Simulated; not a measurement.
A run for the program: U-PBE/cc-pVTZ on H2O2 (SMILES OO), a point of a bond scan (R = 4.641 Å).

Input:
```yaml
crystal:
  periodic: [false, false, false]
  atoms:
    - {symbol: O, position_ang: [-0.61557604, -0.05788777, 0.38316321]}
    - {symbol: O, position_ang: [3.32427026, -0.04637823, -2.07050885]}
    - {symbol: H, position_ang: [-1.19250173, 0.44901154, -0.20607379]}
    - {symbol: H, position_ang: [3.90074692, 0.45633177, -1.47725702]}
basis:
  gaussian:
    orbitals: cc-pVTZ
hamiltonian:
  xc: {name: PBE}
magnetization: {spin_polarized: true, initial_magnetization: 0}
```

The head of its log:

```
WARN dft: RAYON_NUM_THREADS=1 ignored (pool sized by the plan → 1); use --threads N
Functional definition: PBE
integrals: 0.01 GiB planned
454 factors; their error is unknown
mean field: 0.15 GiB planned
mean field evaluation 1: about -4113.6589 eV, gradient 3.1e1 eV
mean field evaluation 2: about -4109.1007 eV, gradient 4.8e1 eV
```

Problem. Predict the final total energy.

Solution. -151.3545 hartree. Its determinant has ⟨S²⟩ = 1.00, a mixture of spin states.
